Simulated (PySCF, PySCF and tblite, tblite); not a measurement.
# C3H6O: conformers and averaged spectra, part 2 of 3

PySCF and tblite. Atoms count from 0. The steps go on from the part before.

## (10) Shieldings, conformer 2: PBE0/pcSseg-1 in chloroform

What the job is given:

```
{"job": {"xc": "PBE0", "basis": "pcSseg-1", "solvent": "chloroform", "kind": "nmr", "pop": false}, "charge": 0, "multiplicity": 1}
C      2.076177    -0.360070    -0.689997
C      0.912506    -0.496318    -0.053043
C     -0.429164    -0.244261    -0.666801
O     -1.182804     0.689358     0.064656
H      2.117409    -0.056787    -1.741985
H      3.030240    -0.554000    -0.192657
H      0.894526    -0.793251     1.003163
H     -1.018696    -1.176844    -0.663848
H     -0.305678     0.051486    -1.728254
H     -0.664168     1.499475     0.115856
```

Output:

```text
coarse grid: 8064 points
cycle   1  E = -192.7735368907  dE =  3.419e-01  |g| = 5.889e-01  |ddm| = 2.613e+00
cycle   2  E = -192.7333518679  dE =  4.019e-02  |g| = 7.729e-01  |ddm| = 8.610e-01
cycle   3  E = -192.8379286952  dE = -1.046e-01  |g| = 6.601e-02  |ddm| = 5.211e-01
cycle   4  E = -192.8387733088  dE = -8.446e-04  |g| = 2.151e-02  |ddm| = 6.043e-02
cycle   5  E = -192.8388885408  dE = -1.152e-04  |g| = 3.538e-03  |ddm| = 1.804e-02
cycle   6  E = -192.8388906474  dE = -2.107e-06  |g| = 1.696e-03  |ddm| = 3.431e-03
final grid: 77064 points
cycle   7  E = -192.8733691175  dE = -1.663e-05  |g| = 8.434e-03  |ddm| = 1.648e-02
cycle   8  E = -192.8733560552  dE =  1.306e-05  |g| = 1.176e-02  |ddm| = 1.267e-02
cycle   9  E = -192.8733841881  dE = -2.813e-05  |g| = 1.027e-03  |ddm| = 7.309e-03
cycle  10  E = -192.8733844351  dE = -2.470e-07  |g| = 1.459e-04  |ddm| = 7.347e-04
cycle  11  E = -192.8733844378  dE = -2.717e-09  |g| = 1.077e-04  |ddm| = 1.661e-04
cycle  12  E = -192.8733844404  dE = -2.582e-09  |g| = 7.936e-06  |ddm| = 7.715e-05
cycle  13  E = -192.8733844404  dE = -1.324e-11  |g| = 1.377e-06  |ddm| = 8.475e-06
converged SCF energy = -192.8733844404

GIAO shielding tensors (ppm)
atom      isotropic    diamagn.    paramagn.     s11        s22        s33       span
  0 C       59.814     254.602    -194.788    -53.289     73.931    158.800    212.088
  1 C       35.313     256.902    -221.589    -87.593     42.969    150.564    238.157
  2 C      115.838     242.347    -126.510     90.828    110.565    146.120     55.293
  3 O      296.614     390.373     -93.759    261.464    295.373    333.004     71.540
  4 H       25.700      30.085      -4.385     22.642     25.395     29.064      6.422
  5 H       25.820      28.772      -2.951     23.179     25.097     29.185      6.006
  6 H       24.893      31.390      -6.497     22.443     24.947     27.289      4.847
  7 H       26.976      28.433      -1.456     23.565     26.512     30.852      7.287
  8 H       27.231      29.767      -2.536     23.356     26.866     31.470      8.114
  9 H       30.870      32.525      -1.655     22.742     28.128     41.740     18.998
```

Wall time 4.3 s (1 thread of Arm Neoverse V1, shared host); peak memory 0.49 GiB.

In short: HOMO -7.59 eV, LUMO 0.07 eV; dipole 1.78 D.

## (11) Shieldings, conformer 3: PBE0/pcSseg-1 in chloroform

What the job is given:

```
{"job": {"xc": "PBE0", "basis": "pcSseg-1", "solvent": "chloroform", "kind": "nmr", "pop": false}, "charge": 0, "multiplicity": 1}
C      1.717631     0.043182    -0.059460
C      0.452586    -0.288734    -0.315021
C     -0.752201     0.348230     0.308924
O     -1.635133    -0.577099     0.890231
H      1.965803     0.820856     0.670459
H      2.553785    -0.442733    -0.569075
H      0.245519    -1.076127    -1.053489
H     -1.265867     0.971111    -0.454466
H     -0.437162     1.033976     1.110583
H     -1.946537    -1.169759     0.198479
```

Output:

```text
coarse grid: 8064 points
cycle   1  E = -192.7701347393  dE =  3.429e-01  |g| = 5.949e-01  |ddm| = 2.621e+00
cycle   2  E = -192.7299825888  dE =  4.015e-02  |g| = 7.769e-01  |ddm| = 9.074e-01
cycle   3  E = -192.8359594476  dE = -1.060e-01  |g| = 6.494e-02  |ddm| = 5.495e-01
cycle   4  E = -192.8367639396  dE = -8.045e-04  |g| = 2.241e-02  |ddm| = 6.037e-02
cycle   5  E = -192.8368850771  dE = -1.211e-04  |g| = 5.179e-03  |ddm| = 1.943e-02
cycle   6  E = -192.8368892990  dE = -4.222e-06  |g| = 2.910e-03  |ddm| = 5.236e-03
final grid: 77064 points
cycle   7  E = -192.8713784964  dE = -1.375e-05  |g| = 8.879e-03  |ddm| = 1.560e-02
cycle   8  E = -192.8713585329  dE =  1.996e-05  |g| = 1.306e-02  |ddm| = 1.433e-02
cycle   9  E = -192.8713959493  dE = -3.742e-05  |g| = 1.097e-03  |ddm| = 8.566e-03
cycle  10  E = -192.8713962470  dE = -2.977e-07  |g| = 1.537e-04  |ddm| = 7.966e-04
cycle  11  E = -192.8713962503  dE = -3.304e-09  |g| = 1.022e-04  |ddm| = 1.679e-04
cycle  12  E = -192.8713962524  dE = -2.082e-09  |g| = 7.190e-06  |ddm| = 6.969e-05
cycle  13  E = -192.8713962524  dE = -1.069e-11  |g| = 1.542e-06  |ddm| = 7.686e-06
converged SCF energy = -192.8713962524

GIAO shielding tensors (ppm)
atom      isotropic    diamagn.    paramagn.     s11        s22        s33       span
  0 C       61.567     254.787    -193.220    -50.637     76.026    159.312    209.948
  1 C       35.374     257.744    -222.370    -86.238     45.667    146.692    232.929
  2 C      116.185     243.347    -127.162     92.308    108.793    147.454     55.146
  3 O      305.389     388.411     -83.022    266.245    301.239    348.684     82.439
  4 H       25.736      30.426      -4.690     22.775     25.235     29.200      6.425
  5 H       25.839      29.191      -3.351     23.205     25.071     29.243      6.039
  6 H       25.078      31.617      -6.539     22.572     24.822     27.841      5.269
  7 H       26.786      29.103      -2.317     22.577     26.751     31.030      8.453
  8 H       27.352      29.560      -2.208     23.763     27.130     31.162      7.399
  9 H       30.852      31.462      -0.609     22.023     27.847     42.688     20.665
```

It took 4.4 s on 1 thread of Arm Neoverse V1, shared host; peak memory 0.49 GiB.

This run: HOMO -7.64 eV, LUMO 0.16 eV; dipole 1.89 D.

## (12) Shieldings, conformer 4: PBE0/pcSseg-1 in chloroform

What the job is given:

```
{"job": {"xc": "PBE0", "basis": "pcSseg-1", "solvent": "chloroform", "kind": "nmr", "pop": false}, "charge": 0, "multiplicity": 1}
C      1.706160     0.258455    -0.370780
C      0.603928     0.091174     0.358442
C     -0.770309    -0.095480    -0.195484
O     -1.658620     0.755305     0.482686
H      1.667069     0.307668    -1.464202
H      2.690661     0.351373     0.094889
H      0.665628     0.058317     1.453191
H     -1.054484    -1.161503    -0.058928
H     -0.757318     0.093387    -1.288256
H     -2.553187     0.533888     0.208149
```

Output:

```text
coarse grid: 8064 points
cycle   1  E = -192.7693517341  dE =  3.486e-01  |g| = 5.972e-01  |ddm| = 2.627e+00
cycle   2  E = -192.7284839760  dE =  4.087e-02  |g| = 7.802e-01  |ddm| = 9.052e-01
cycle   3  E = -192.8360083729  dE = -1.075e-01  |g| = 5.724e-02  |ddm| = 5.396e-01
cycle   4  E = -192.8366032344  dE = -5.949e-04  |g| = 2.131e-02  |ddm| = 5.250e-02
cycle   5  E = -192.8367160407  dE = -1.128e-04  |g| = 2.654e-03  |ddm| = 1.755e-02
cycle   6  E = -192.8367174777  dE = -1.437e-06  |g| = 7.548e-04  |ddm| = 2.271e-03
final grid: 77064 points
cycle   7  E = -192.8709919473  dE = -1.795e-05  |g| = 7.927e-03  |ddm| = 1.576e-02
cycle   8  E = -192.8709839250  dE =  8.022e-06  |g| = 1.032e-02  |ddm| = 1.146e-02
cycle   9  E = -192.8710053667  dE = -2.144e-05  |g| = 9.891e-04  |ddm| = 6.444e-03
cycle  10  E = -192.8710055860  dE = -2.193e-07  |g| = 1.284e-04  |ddm| = 6.976e-04
cycle  11  E = -192.8710055879  dE = -1.922e-09  |g| = 9.951e-05  |ddm| = 1.535e-04
cycle  12  E = -192.8710055902  dE = -2.277e-09  |g| = 8.834e-06  |ddm| = 7.085e-05
cycle  13  E = -192.8710055902  dE = -1.847e-11  |g| = 1.140e-06  |ddm| = 9.399e-06
converged SCF energy = -192.8710055902

GIAO shielding tensors (ppm)
atom      isotropic    diamagn.    paramagn.     s11        s22        s33       span
  0 C       61.826     254.523    -192.696    -51.861     77.204    160.136    211.998
  1 C       36.032     255.559    -219.526    -85.551     44.170    149.478    235.028
  2 C      115.601     243.635    -128.033     95.470    104.960    146.374     50.904
  3 O      313.591     387.145     -73.554    271.903    284.242    384.628    112.726
  4 H       25.684      30.336      -4.652     22.747     25.226     29.078      6.331
  5 H       25.829      28.831      -3.002     23.087     25.067     29.334      6.247
  6 H       24.889      30.566      -5.677     22.513     24.608     27.547      5.034
  7 H       26.665      29.279      -2.614     22.642     26.539     30.813      8.171
  8 H       27.036      30.041      -3.005     23.405     26.502     31.201      7.796
  9 H       30.507      30.044       0.463     21.023     26.553     43.945     22.922
```

Run time: 4.2 s. Hardware: 1 thread of Arm Neoverse V1, shared host; peak memory 0.49 GiB.

In short: HOMO -7.43 eV, LUMO 0.16 eV; dipole 2.03 D.

## (13) Shieldings, conformer 5: PBE0/pcSseg-1 in chloroform

What the job is given:

```
{"job": {"xc": "PBE0", "basis": "pcSseg-1", "solvent": "chloroform", "kind": "nmr", "pop": false}, "charge": 0, "multiplicity": 1}
C     -1.462022    -0.584224     0.095544
C     -0.714078     0.496198    -0.120361
C      0.775930     0.525329    -0.024868
O      1.270668    -0.728544     0.342119
H     -0.998493    -1.535923     0.366008
H     -2.550592    -0.545769     0.009677
H     -1.180653     1.450715    -0.391925
H      1.063067     1.315032     0.702959
H      1.178545     0.860475    -1.005838
H      2.227684    -0.670745     0.403893
```

Output:

```text
coarse grid: 8064 points
cycle   1  E = -192.7682545535  dE =  3.671e-01  |g| = 6.050e-01  |ddm| = 2.627e+00
cycle   2  E = -192.7204860502  dE =  4.777e-02  |g| = 8.050e-01  |ddm| = 1.027e+00
cycle   3  E = -192.8375922521  dE = -1.171e-01  |g| = 6.003e-02  |ddm| = 6.323e-01
cycle   4  E = -192.8382113042  dE = -6.191e-04  |g| = 2.666e-02  |ddm| = 5.700e-02
cycle   5  E = -192.8383778486  dE = -1.665e-04  |g| = 7.148e-03  |ddm| = 2.238e-02
cycle   6  E = -192.8383882253  dE = -1.038e-05  |g| = 2.840e-03  |ddm| = 6.276e-03
cycle   7  E = -192.8383902287  dE = -2.003e-06  |g| = 1.118e-04  |ddm| = 2.073e-03
final grid: 77064 points
cycle   8  E = -192.8725760336  dE = -1.781e-05  |g| = 7.617e-03  |ddm| = 1.743e-02
cycle   9  E = -192.8725701384  dE =  5.895e-06  |g| = 9.613e-03  |ddm| = 1.112e-02
cycle  10  E = -192.8725883187  dE = -1.818e-05  |g| = 8.989e-04  |ddm| = 6.159e-03
cycle  11  E = -192.8725884883  dE = -1.696e-07  |g| = 1.087e-04  |ddm| = 6.778e-04
cycle  12  E = -192.8725884896  dE = -1.346e-09  |g| = 7.857e-05  |ddm| = 1.205e-04
cycle  13  E = -192.8725884911  dE = -1.499e-09  |g| = 1.228e-05  |ddm| = 6.122e-05
cycle  14  E = -192.8725884912  dE = -3.342e-11  |g| = 1.436e-06  |ddm| = 1.074e-05
converged SCF energy = -192.8725884912

GIAO shielding tensors (ppm)
atom      isotropic    diamagn.    paramagn.     s11        s22        s33       span
  0 C       66.819     254.240    -187.420    -50.700     73.124    178.034    228.734
  1 C       38.179     256.778    -218.599    -85.905     51.227    149.215    235.120
  2 C      119.148     242.448    -123.299     97.605    109.657    150.183     52.578
  3 O      320.455     389.417     -68.963    283.007    299.638    378.719     95.712
  4 H       25.475      30.585      -5.110     22.749     23.889     29.788      7.038
  5 H       25.762      28.849      -3.087     23.096     25.244     28.947      5.851
  6 H       25.061      30.297      -5.236     24.036     24.061     27.084      3.047
  7 H       26.798      28.432      -1.634     22.441     25.979     31.973      9.531
  8 H       26.787      28.528      -1.741     22.452     25.958     31.950      9.498
  9 H       30.233      30.353      -0.120     20.448     26.447     43.804     23.356
```

Wall time 4.3 s (1 thread of Arm Neoverse V1, shared host); peak memory 0.49 GiB.

Key values: HOMO -7.24 eV, LUMO 0.53 eV; dipole 2.36 D.

## (14) Couplings, conformer 1: B3LYP/pcJ-1

What the job is given:

```
{"job": {"xc": "B3LYP", "basis": "pcJ-1", "kind": "j"}, "charge": 0, "multiplicity": 1}
C      1.530976     0.018712     0.093169
C      0.569378    -0.903700     0.062519
C     -0.874718    -0.609996    -0.215522
O     -1.133039     0.700909    -0.622571
H      1.297419     1.074411    -0.073125
H      2.571131    -0.245183     0.297942
H      0.811783    -1.957041     0.250603
H     -1.459512    -0.775678     0.707063
H     -1.257608    -1.356459    -0.943580
H     -0.640934     0.853408    -1.437173
```

Output:

```text
coarse grid: 8064 points
cycle   1  E = -193.0022385970  dE =  3.347e-01  |g| = 6.835e-01  |ddm| = 2.380e+00
cycle   2  E = -192.9044387281  dE =  9.780e-02  |g| = 1.015e+00  |ddm| = 1.388e+00
cycle   3  E = -193.0881254798  dE = -1.837e-01  |g| = 9.409e-02  |ddm| = 9.364e-01
cycle   4  E = -193.0895925649  dE = -1.467e-03  |g| = 4.556e-02  |ddm| = 9.919e-02
cycle   5  E = -193.0900590966  dE = -4.665e-04  |g| = 1.459e-02  |ddm| = 3.984e-02
cycle   6  E = -193.0901053206  dE = -4.622e-05  |g| = 4.502e-03  |ddm| = 1.224e-02
cycle   7  E = -193.0901102789  dE = -4.958e-06  |g| = 3.628e-04  |ddm| = 3.658e-03
final grid: 77064 points
cycle   8  E = -193.1323972453  dE = -9.667e-05  |g| = 4.817e-03  |ddm| = 1.280e-02
cycle   9  E = -193.1323954142  dE =  1.831e-06  |g| = 5.359e-03  |ddm| = 6.965e-03
cycle  10  E = -193.1324020649  dE = -6.651e-06  |g| = 7.002e-04  |ddm| = 4.063e-03
cycle  11  E = -193.1324021013  dE = -3.634e-08  |g| = 5.082e-04  |ddm| = 8.058e-04
cycle  12  E = -193.1324021458  dE = -4.448e-08  |g| = 3.131e-05  |ddm| = 3.638e-04
cycle  13  E = -193.1324021458  dE = -6.975e-11  |g| = 2.600e-05  |ddm| = 4.271e-05
converged SCF energy = -193.1324021458

Indirect spin-spin couplings (Hz)
  i      j    bonds     total        FC       PSO       DSO        SD
  0 C    1 C    1     78.038    87.812    -9.915     0.141         -
  0 C    2 C    2     -1.638    -1.268    -0.325    -0.045         -
  0 C    3 O    3     -1.648    -1.857     0.201     0.007         -
  0 C    4 H    1    165.874   164.832     0.435     0.607         -
  0 C    5 H    1    170.469   169.407     0.529     0.532         -
  0 C    6 H    2     -0.604     1.141    -1.201    -0.544         -
  0 C    7 H    3      5.377     5.489     0.271    -0.382         -
  0 C    8 H    3      5.748     5.848     0.367    -0.468         -
  0 C    9 H    4     -0.388    -0.221    -0.288     0.121         -
  1 C    2 C    1     44.801    46.226    -1.645     0.221         -
  1 C    3 O    2      0.329    -0.278     0.587     0.019         -
  1 C    4 H    2     -2.481    -0.482    -1.530    -0.469         -
  1 C    5 H    2      0.062     1.853    -1.266    -0.525         -
  1 C    6 H    1    159.793   158.734     0.298     0.761         -
  1 C    7 H    2     -6.698    -6.634     0.058    -0.121         -
  1 C    8 H    2     -2.871    -2.676    -0.073    -0.123         -
  1 C    9 H    3      0.766     0.806     0.009    -0.049         -
  2 C    3 O    1     20.900    21.305    -0.311    -0.094         -
  2 C    4 H    3      7.013     7.102    -0.027    -0.062         -
  2 C    5 H    3     10.619    10.734     0.362    -0.477         -
  2 C    6 H    2     11.105    11.275     0.035    -0.205         -
  2 C    7 H    1    147.215   146.136     0.161     0.918         -
  2 C    8 H    1    143.168   142.009     0.240     0.919         -
  2 C    9 H    2     -3.293    -3.375     0.640    -0.558         -
  3 O    4 H    4     -0.226    -0.226     0.128    -0.128         -
  3 O    5 H    4     -0.624    -0.657    -0.179     0.212         -
  3 O    6 H    3     -1.799    -2.058    -0.042     0.300         -
  3 O    7 H    2    -15.067   -14.417    -0.779     0.129         -
  3 O    8 H    2     -2.429    -1.997    -0.652     0.220         -
  3 O    9 H    1    -70.308   -57.672   -12.311    -0.325         -
  4 H    5 H    2      2.256     2.019     3.671    -3.433         -
  4 H    6 H    3     18.366    18.926     2.682    -3.243         -
  4 H    7 H    4     -3.917    -3.733     1.007    -1.191         -
  4 H    8 H    4     -3.002    -2.820     1.498    -1.681         -
  5 H    6 H    3     11.824    12.290     0.246    -0.712         -
  5 H    7 H    4     -3.968    -3.829     1.530    -1.669         -
  5 H    8 H    4     -2.745    -2.612     1.567    -1.700         -
  6 H    7 H    3      2.458     2.510     0.795    -0.847         -
  6 H    8 H    3      3.560     3.587     0.249    -0.276         -
  6 H    9 H    4     -0.742    -0.589     1.651    -1.804         -
  7 H    8 H    2    -21.328   -21.376     2.003    -1.955         -
  7 H    9 H    3     17.088    17.187     4.556    -4.656         -
  8 H    9 H    3      1.505     1.719     0.884    -1.097         -
```

Wall time 7.7 s (1 thread of Arm Neoverse V1, shared host); peak memory 0.71 GiB.

Key values: HOMO -7.24 eV, LUMO 0.07 eV; dipole 1.55 D.

## (15) Couplings, conformer 2: B3LYP/pcJ-1

What the job is given:

```
{"job": {"xc": "B3LYP", "basis": "pcJ-1", "kind": "j"}, "charge": 0, "multiplicity": 1}
C      2.076177    -0.360070    -0.689997
C      0.912506    -0.496318    -0.053043
C     -0.429164    -0.244261    -0.666801
O     -1.182804     0.689358     0.064656
H      2.117409    -0.056787    -1.741985
H      3.030240    -0.554000    -0.192657
H      0.894526    -0.793251     1.003163
H     -1.018696    -1.176844    -0.663848
H     -0.305678     0.051486    -1.728254
H     -0.664168     1.499475     0.115856
```

Output:

```text
coarse grid: 8064 points
cycle   1  E = -193.0045070963  dE =  3.192e-01  |g| = 6.765e-01  |ddm| = 2.375e+00
cycle   2  E = -192.9149922127  dE =  8.951e-02  |g| = 9.930e-01  |ddm| = 1.163e+00
cycle   3  E = -193.0876964272  dE = -1.727e-01  |g| = 9.539e-02  |ddm| = 7.523e-01
cycle   4  E = -193.0893660586  dE = -1.670e-03  |g| = 3.652e-02  |ddm| = 9.243e-02
cycle   5  E = -193.0896842550  dE = -3.182e-04  |g| = 6.511e-03  |ddm| = 2.981e-02
cycle   6  E = -193.0896897429  dE = -5.488e-06  |g| = 4.205e-03  |ddm| = 6.807e-03
cycle   7  E = -193.0896941888  dE = -4.446e-06  |g| = 4.555e-04  |ddm| = 3.166e-03
final grid: 77064 points
cycle   8  E = -193.1321647384  dE = -9.642e-05  |g| = 5.034e-03  |ddm| = 1.378e-02
cycle   9  E = -193.1321618796  dE =  2.859e-06  |g| = 5.973e-03  |ddm| = 7.547e-03
cycle  10  E = -193.1321700164  dE = -8.137e-06  |g| = 1.001e-03  |ddm| = 4.407e-03
cycle  11  E = -193.1321701438  dE = -1.275e-07  |g| = 5.740e-04  |ddm| = 9.209e-04
cycle  12  E = -193.1321702141  dE = -7.028e-08  |g| = 1.003e-04  |ddm| = 3.762e-04
cycle  13  E = -193.1321702163  dE = -2.234e-09  |g| = 1.559e-05  |ddm| = 8.005e-05
cycle  14  E = -193.1321702164  dE = -4.957e-11  |g| = 2.543e-06  |ddm| = 1.108e-05
converged SCF energy = -193.1321702164

Indirect spin-spin couplings (Hz)
  i      j    bonds     total        FC       PSO       DSO        SD
  0 C    1 C    1     75.055    85.037   -10.116     0.134         -
  0 C    2 C    2      2.666     2.896    -0.188    -0.041         -
  0 C    3 O    3     -1.042    -0.901    -0.186     0.045         -
  0 C    4 H    1    163.744   162.743     0.461     0.540         -
  0 C    5 H    1    169.064   168.105     0.457     0.502         -
  0 C    6 H    2      1.722     3.443    -1.177    -0.543         -
  0 C    7 H    3      7.038     7.159     0.278    -0.399         -
  0 C    8 H    3      6.109     6.382    -0.280     0.006         -
  0 C    9 H    4     -0.244    -0.233     0.071    -0.081         -
  1 C    2 C    1     46.227    47.432    -1.424     0.220         -
  1 C    3 O    2      0.131    -0.526     0.644     0.012         -
  1 C    4 H    2     -1.278     0.677    -1.449    -0.506         -
  1 C    5 H    2     -0.981     0.833    -1.283    -0.530         -
  1 C    6 H    1    161.953   161.007     0.154     0.792         -
  1 C    7 H    2     -6.186    -6.094     0.041    -0.133         -
  1 C    8 H    2      1.003     1.345    -0.187    -0.155         -
  1 C    9 H    3      1.101     1.069    -0.018     0.050         -
  2 C    3 O    1     20.060    21.070    -0.919    -0.091         -
  2 C    4 H    3      8.314     8.417    -0.123     0.020         -
  2 C    5 H    3     13.676    13.749     0.387    -0.460         -
  2 C    6 H    2      3.103     3.264     0.054    -0.215         -
  2 C    7 H    1    147.274   146.225     0.141     0.908         -
  2 C    8 H    1    143.688   142.630     0.119     0.939         -
  2 C    9 H    2     -3.193    -3.272     0.640    -0.562         -
  3 O    4 H    4      0.663     0.634    -0.111     0.139         -
  3 O    5 H    4      0.691     0.739    -0.235     0.187         -
  3 O    6 H    3     -0.817    -0.854    -0.018     0.055         -
  3 O    7 H    2    -13.929   -13.238    -0.819     0.128         -
  3 O    8 H    2     -2.538    -2.079    -0.676     0.218         -
  3 O    9 H    1    -69.742   -57.249   -12.192    -0.301         -
  4 H    5 H    2      2.121     1.916     3.693    -3.488         -
  4 H    6 H    3     18.275    18.818     2.710    -3.253         -
  4 H    7 H    4     -2.581    -2.447     1.019    -1.153         -
  4 H    8 H    4     -0.699    -0.723    -1.503     1.527         -
  5 H    6 H    3     11.150    11.596     0.247    -0.693         -
  5 H    7 H    4     -1.969    -1.834     1.514    -1.649         -
  5 H    8 H    4     -0.719    -0.561     1.523    -1.681         -
  5 H    9 H    5      0.193     0.274     0.682    -0.763         -
  6 H    7 H    3      4.173     4.227     0.654    -0.709         -
  6 H    8 H    3     11.319    11.468     2.771    -2.919         -
  6 H    9 H    4     -0.345    -0.203     0.491    -0.634         -
  7 H    8 H    2    -14.521   -14.547     2.049    -2.023         -
  7 H    9 H    3     17.543    17.634     4.589    -4.681         -
  8 H    9 H    3      1.024     1.220     1.022    -1.217         -
```

It took 7.8 s on 1 thread of Arm Neoverse V1, shared host; peak memory 0.73 GiB.

In short: HOMO -7.38 eV, LUMO -0.26 eV; dipole 1.56 D.

(Part 2 of 3 ends here.)
